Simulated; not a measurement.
Born–Oppenheimer molecular dynamics of H$_{2}$LiO (4 atoms, charge 1, multiplicity 1). It starts from a relaxed structure.

Level of theory: UKS CAM-B3LYP/cc-pVDZ.

```yaml
ensemble: NVE (velocity Verlet)
time_step: 0.5 fs
steps_asked: 150
starting_velocities_drawn_for: 1500 K
seed: 251175
```

Frames 5 fs apart, positions in Å, forces in eV/Å.

Velocities at 15.0 fs (Å/ps):

```
Li -3.23 2.77 -1.44
O 2.55 -4.38 0.36
H -5.95 -5.24 -6.34
H -12.28 55.61 10.53
```

```xyz
4
Properties=species:S:1:pos:R:3:forces:R:3 time_fs=15.0 energy_less_start_eV=0.180 T=809
Li -1.152 0.943 -0.539 -0.80 0.56 -0.41
O 0.091 -0.088 0.036 -0.24 2.69 0.78
H 0.754 0.219 0.663 0.37 0.38 0.42
H 0.328 -0.960 -0.091 0.67 -3.63 -0.78
4
Properties=species:S:1:pos:R:3:forces:R:3 time_fs=20.0 energy_less_start_eV=0.308 T=338
Li -1.180 0.965 -0.552 -0.40 0.22 -0.23
O 0.100 -0.088 0.043 1.74 -3.65 0.06
H 0.778 0.237 0.688 -0.43 -0.47 -0.51
H 0.355 -1.134 -0.131 -0.91 3.90 0.68
4
Properties=species:S:1:pos:R:3:forces:R:3 time_fs=25.0 energy_less_start_eV=0.324 T=293
Li -1.222 0.994 -0.574 0.02 -0.09 -0.02
O 0.122 -0.110 0.052 -2.14 6.60 0.71
H 0.775 0.202 0.672 0.75 0.21 0.65
H 0.293 -0.950 -0.115 1.37 -6.73 -1.34
4
Properties=species:S:1:pos:R:3:forces:R:3 time_fs=30.0 energy_less_start_eV=0.318 T=304
Li -1.264 1.021 -0.596 0.34 -0.30 0.15
O 0.134 -0.105 0.063 1.02 -3.24 -0.36
H 0.848 0.152 0.708 -0.74 -0.43 -0.73
H 0.322 -1.157 -0.167 -0.63 3.97 0.93
4
Properties=species:S:1:pos:R:3:forces:R:3 time_fs=35.0 energy_less_start_eV=0.201 T=733
Li -1.294 1.038 -0.613 0.47 -0.34 0.23
O 0.149 -0.118 0.070 -1.56 3.79 0.16
H 0.856 0.062 0.680 0.75 0.62 0.80
H 0.286 -0.989 -0.136 0.35 -4.07 -1.19
4
Properties=species:S:1:pos:R:3:forces:R:3 time_fs=40.0 energy_less_start_eV=0.224 T=657
Li -1.307 1.043 -0.621 0.56 -0.38 0.29
O 0.153 -0.111 0.076 0.51 -2.52 -0.52
H 0.902 0.050 0.708 -0.80 -0.13 -0.66
H 0.263 -1.121 -0.203 -0.27 3.02 0.88
4
Properties=species:S:1:pos:R:3:forces:R:3 time_fs=45.0 energy_less_start_eV=0.080 T=1192
Li -1.302 1.035 -0.620 0.53 -0.32 0.29
O 0.156 -0.112 0.078 -1.34 0.00 -1.03
H 0.877 0.046 0.684 0.61 0.05 0.48
H 0.212 -1.042 -0.216 0.20 0.27 0.25
4
Properties=species:S:1:pos:R:3:forces:R:3 time_fs=50.0 energy_less_start_eV=0.048 T=1318
Li -1.278 1.016 -0.609 0.42 -0.23 0.24
O 0.144 -0.104 0.073 -0.03 -0.14 -0.08
H 0.894 0.040 0.693 -0.47 -0.04 -0.37
H 0.215 -1.038 -0.215 0.08 0.41 0.21
4
Properties=species:S:1:pos:R:3:forces:R:3 time_fs=55.0 energy_less_start_eV=0.143 T=965
Li -1.240 0.990 -0.590 0.18 -0.07 0.12
O 0.127 -0.089 0.065 0.43 -2.99 -0.78
H 0.874 0.046 0.677 -0.18 0.21 -0.05
H 0.252 -1.095 -0.210 -0.44 2.85 0.72
4
Properties=species:S:1:pos:R:3:forces:R:3 time_fs=60.0 energy_less_start_eV=0.125 T=1026
Li -1.197 0.961 -0.567 -0.23 0.23 -0.09
O 0.112 -0.089 0.054 -0.50 3.28 0.82
H 0.831 0.107 0.665 0.28 0.25 0.31
H 0.234 -0.961 -0.174 0.45 -3.76 -1.03
4
Properties=species:S:1:pos:R:3:forces:R:3 time_fs=65.0 energy_less_start_eV=0.329 T=258
Li -1.161 0.941 -0.548 -0.67 0.52 -0.32
O 0.096 -0.076 0.047 1.59 -3.66 -0.15
H 0.810 0.202 0.682 -0.60 -0.67 -0.69
H 0.258 -1.119 -0.214 -0.32 3.82 1.16
4
Properties=species:S:1:pos:R:3:forces:R:3 time_fs=70.0 energy_less_start_eV=0.372 T=105
Li -1.148 0.937 -0.539 -0.86 0.65 -0.42
O 0.093 -0.087 0.040 -1.55 5.28 0.76
H 0.757 0.204 0.644 1.14 0.50 1.04
H 0.273 -0.928 -0.131 1.28 -6.42 -1.38
```

Of the whole run (75 fs, mean temperature of the second half 696 K): The conserved energy stayed within 3 meV per atom of its start (net change 2.1 meV per atom), so the integration is sound. The temperature averaged 0.46 of the 1500 K drawn at the start: a run that starts near a minimum puts about half its kinetic energy into the potential. A run of 0.075 ps of so small a system gives no equilibrium averages. Limits of this set-up: the dipole of an ion depends on the origin.

The run took 2.4 min on 1 thread of Intel(R) Xeon(R) Platinum 8375C CPU @ 2.90GHz (Ice Lake), on a shared host, peak memory 0.12 GiB.
